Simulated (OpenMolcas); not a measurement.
# BH3 (borane): levels of theory compared

Wanted: a comparison of 6 runs (HF/STO-3G, HF/3-21G, HF/def2-SVP, HF/6-311+G**, PBE0/def2-SVP, RI-MP2/ANO-S-VDZP) of BH3 (borane). 

Program for the calculation: OpenMolcas 26.06.

10 further runs of the same task are left out: 2 that didn't finish, 8 set aside as unsound or not needed.

### Step 1. The molecule

The species is BH3 (4 atoms), meant as a singlet with charge 0. As SMILES, `B`. The shape is that of a PBE0-D4/def2-TZVP optimisation.

Bond lengths: B1–H2 1.193 Å, B1–H3 1.193 Å, B1–H4 1.193 Å. Angles: H2–B1–H3 120.0°, H2–B1–H4 120.0°, H3–B1–H4 120.0°.

### Step 2. Energy and gradient at HF/STO-3G (run 1)

coord.xyz reads:

```xyz
4

B      0.013900    -0.015100    -0.005100
H      0.982200     0.381700     0.568800
H     -0.276200    -1.171800     0.043000
H     -0.664400     0.744900    -0.626900
```

mol.input reads:

```
&GATEWAY
  BasLib
  $CurrDir
  Coord
  coord.xyz
  Basis
  STO-3G
  Group
  NoSym

&SEWARD

&SCF
  Thresholds
  1e-10 1e-07 1e-07 1e-05
  PrOrbitals
  1

&ALASKA
```

The basis set STO-3G is read from a file made from the Basis Set Exchange's data (not shown).

Launch:

```
$ export MOLCAS_MEM=1860
$ pymolcas mol.input > mol.log
```

What it wrote:

```text
--- Start Module: gateway ---
[...]
--- Stop Module: gateway /rc=_RC_ALL_IS_WELL_ ---
[...]
      Basis functions            8
[...]
--- Start Module: scf ---
[...]
       Convergence after   7 Iterations
[...]
::    Total SCF energy                                -26.0685875606
[...]
      Total spin, S                                     0.0000000000
[...]
      Total electronic charge=    8.000000
      Total            charge=   -0.000000
[...]
      Dipole Moment (debye):
      Origin of the operator (angstrom)=    0.0139   -0.0151   -0.0051
                   X=  1.1575E-04               Y= -8.8140E-05               Z= -1.9337E-04           Total=  2.4199E-04
      Quadrupole Moment (debye*angstrom):
[...]
--- Stop Module: scf /rc=_RC_ALL_IS_WELL_ ---
--- Start Module: alaska ---
[...]
 *              Molecular gradients               *
 **************************************************
  Irreducible representation: a
 ------------------------------------------------------------------------------------------
                              X                       Y                       Z
 ------------------------------------------------------------------------------------------
  B1                8.99570999765814E-07    6.98379003165588E-07   -3.17872915223111E-05
  H2                1.76526506152730E-02    7.24453681530757E-03    1.04692547260681E-02
  H3               -5.29659358121598E-03   -2.10960162037888E-02    8.82359971155156E-04
  H4               -1.23569566050571E-02    1.38507810094777E-02   -1.13198274057003E-02
 ------------------------------------------------------------------------------------------
--- Stop Module: alaska /rc=_RC_ALL_IS_WELL_ ---
[...]
```

Wall time 1.7 s (1 thread of Arm Neoverse V1, shared host); peak memory 0.37 GiB.

### Step 3. Energy and gradient at HF/3-21G (run 2)

job.input reads:

```
* BH3 Hartree-Fock
>>> EXPORT MOLCAS_PRINT=2

&gateway
 baslib=$CurrDir
 coord
 4
 angstrom
 B        0.013900      -0.015100      -0.005100
 H        0.982200       0.381700       0.568800
 H       -0.276200      -1.171800       0.043000
 H       -0.664400       0.744900      -0.626900
 basis=3-21G
 group=NoSym

&seward

&scf
 thresholds=1e-10 1e-07 1e-07 1e-05
 prorbitals=1

&alaska
```

The basis set 3-21G is read from a file made from the Basis Set Exchange's data (not shown).

Launch:

```
$ export MOLCAS_MEM=1860
$ pymolcas job.input > job.log
```

What it wrote:

```text
--- Start Module: gateway ---
[...]
--- Stop Module: gateway /rc=_RC_ALL_IS_WELL_ ---
[...]
      Basis functions           15
[...]
--- Start Module: scf ---
[...]
       Convergence after   8 Iterations
[...]
::    Total SCF energy                                -26.2372526980
[...]
      Total spin, S                                     0.0000000000
[...]
      Total electronic charge=    8.000000
      Total            charge=   -0.000000
[...]
      Dipole Moment (debye):
      Origin of the operator (angstrom)=    0.0139   -0.0151   -0.0051
                   X=  8.9961E-05               Y= -4.9723E-05               Z= -2.0275E-04           Total=  2.2731E-04
      Quadrupole Moment (debye*angstrom):
[...]
--- Stop Module: scf /rc=_RC_ALL_IS_WELL_ ---
--- Start Module: alaska ---
[...]
 *              Molecular gradients               *
 **************************************************
  Irreducible representation: a
 ------------------------------------------------------------------------------------------
                              X                       Y                       Z
 ------------------------------------------------------------------------------------------
  B1                6.18525019069587E-07    2.17276328890901E-06   -2.44041706706078E-05
  H2                2.40518741517026E-03    9.94661528781915E-04    1.43149318122426E-03
  H3               -7.27718266006872E-04   -2.88124679599089E-03    1.24228236316658E-04
  H4               -1.67808767418154E-03    1.88441250391935E-03   -1.53131724687028E-03
 ------------------------------------------------------------------------------------------
--- Stop Module: alaska /rc=_RC_ALL_IS_WELL_ ---
[...]
```

Wall time 1.7 s (1 thread of Arm Neoverse V1, shared host); peak memory 0.37 GiB.

Runs 3 to 4 aren't shown in full; the table further down has their settings and results.

### Step 4. Energy and gradient at PBE0/def2-SVP (run 5)

mol.inp reads:

```
&GATEWAY
 BasLib
 $CurrDir
 Coord
 4
 bohr
 B      0.02626719    -0.02853486    -0.00963760
 H      1.85608900     0.72130846     1.07487622
 H     -0.52194236    -2.21438107     0.08125822
 H     -1.25553404     1.40765699    -1.18466931
 Basis
 def2-SVP
 Group
 NoSym

&SEWARD
 GridInput
 Grid=UltraFine
 End of Grid

&SCF
 KSDFT
 PBE0
 Thresholds
 1e-10 1e-07 1e-07 1e-05
 PrOrbitals
 1 2

&ALASKA
```

The basis set def2-SVP is read from a file made from the Basis Set Exchange's data (not shown).

Launch:

```
$ export MOLCAS_MEM=1860
$ pymolcas mol.inp > mol.log
```

What it wrote:

```text
--- Start Module: gateway ---
[...]
--- Stop Module: gateway /rc=_RC_ALL_IS_WELL_ ---
[...]
      Basis functions           29
[...]
--- Start Module: scf ---
[...]
       Convergence after   8 Iterations
[...]
::    Total KS-DFT energy                             -26.5349775644
[...]
      Total spin, S                                     0.0000000000
[...]
      Total electronic charge=    8.000000
      Total            charge=   -0.000000
[...]
      Dipole Moment (debye):
      Origin of the operator (angstrom)=    0.0139   -0.0151   -0.0051
                   X=  6.7610E-05               Y= -2.6477E-05               Z= -1.6193E-04           Total=  1.7746E-04
      Quadrupole Moment (debye*angstrom):
[...]
--- Stop Module: scf /rc=_RC_ALL_IS_WELL_ ---
[...]
--- Start Module: alaska ---
[...]
 *              Molecular gradients               *
 **************************************************
  Irreducible representation: a
 ------------------------------------------------------------------------------------------
                              X                       Y                       Z
 ------------------------------------------------------------------------------------------
  B1               -1.19377637632564E-06    4.67924780674518E-06   -2.17301041419763E-05
  H2               -5.06855300809317E-03   -2.06910851872244E-03   -2.99860593230838E-03
  H3                1.51182422686053E-03    6.04742781762257E-03   -2.47636727655112E-04
  H4                3.55792255760989E-03   -3.98299854671258E-03    3.26797276410351E-03
 ------------------------------------------------------------------------------------------
--- Stop Module: alaska /rc=_RC_ALL_IS_WELL_ ---
[...]
```

Run time: 4.8 s. Hardware: 1 thread of Arm Neoverse V1, shared host; peak memory 0.37 GiB.

### Step 5. A single-point energy at RI-MP2/ANO-S-VDZP (Cholesky decomposition) (run 6)

job.inp reads:

```
* BH3 RI-MP2

&GATEWAY
  COORD
  4
  angstrom
  B        0.013900      -0.015100      -0.005100
  H        0.982200       0.381700       0.568800
  H       -0.276200      -1.171800       0.043000
  H       -0.664400       0.744900      -0.626900
  BASIS = ANO-S-VDZP
  GROUP = NoSym

&SEWARD
  HIGH

&SCF
  PRORBITALS = 1 1

&MBPT2
  FROZEN = 1
```

Launch:

```
$ export MOLCAS_MEM=1860
$ pymolcas job.inp > job.log
```

What it wrote:

```text
--- Start Module: gateway ---
[...]
--- Stop Module: gateway /rc=_RC_ALL_IS_WELL_ ---
[...]
      Basis functions           29
[...]
--- Start Module: scf ---
[...]
       Convergence after   8 Iterations
[...]
::    Total SCF energy                                -26.3950008856
[...]
      Total spin, S                                     0.0000000000
[...]
      Total electronic charge=    8.000000
      Total            charge=   -0.000000
[...]
      Dipole Moment (debye):
      Origin of the operator (angstrom)=    0.0139   -0.0151   -0.0051
                   X=  6.1736E-05               Y= -3.0154E-05               Z= -1.6788E-04           Total=  1.8139E-04
      Quadrupole Moment (debye*angstrom):
[...]
--- Stop Module: scf /rc=_RC_ALL_IS_WELL_ ---
--- Start Module: mbpt2 ---
[...]
WARNING!
Default frozen orbitals as non valence orbitals is overwritten by user input.
Default values:   1
[...]
       Reference weight ( Cref**2 )         =        0.96551
::    Total MBPT2 energy                              -26.4840492897
[...]
--- Stop Module: mbpt2 /rc=_RC_ALL_IS_WELL_ ---
[...]
```

Run time: 1.8 s. Hardware: 1 thread of Arm Neoverse V1, shared host.

### Step 6. Overview of the runs

```csv
run,level,integration grid,integral approximation,energy (Eh),dipole moment (D) of the reference,HOMO energy (eV),LUMO energy (eV),wall time
1,HF/STO-3G,–,none,-26.068588,0.00,-12.56,6.52,1.7 s
2,HF/3-21G,–,none,-26.237253,0.00,-13.57,2.09,1.7 s
3,HF/def2-SVP,–,none,-26.370445,0.00,-13.55,1.86,1.8 s
4,HF/6-311+G**,–,none,-26.397010,0.00,-13.54,1.01,2 s
5,PBE0/def2-SVP,UltraFine,none,-26.534978,0.00,-9.88,-1.87,4.8 s
6,RI-MP2/ANO-S-VDZP (Cholesky decomposition),–,CD high,-26.484049,0.00,-13.57,1.12,1.8 s
```

### Step 7. Summary of results

| quantity | value |
| --- | --- |
| run 6: total energy | -26.48405 Eh |
| run 6: dipole moment (mean-field density) | 0.00 D |
| run 6: HOMO energy (Hartree–Fock orbitals) | -13.57 eV |
| run 6: LUMO energy (Hartree–Fock orbitals) | 1.12 eV |
| run 6: HOMO–LUMO gap (Hartree–Fock orbitals) | 14.69 eV |
| run 6: correlation energy (1 core orbital frozen) | -89.0 mEh |

**Reading.** Over runs 1, 2, 3, 4, 5 the HOMO–LUMO gap runs from 8.00 eV (PBE0/def2-SVP) to 19.08 eV (HF/STO-3G). The two ends differ in method and basis. In run 1 the basis is minimal, so the values are rough. All runs together took 14 s, the longest 4.8 s.
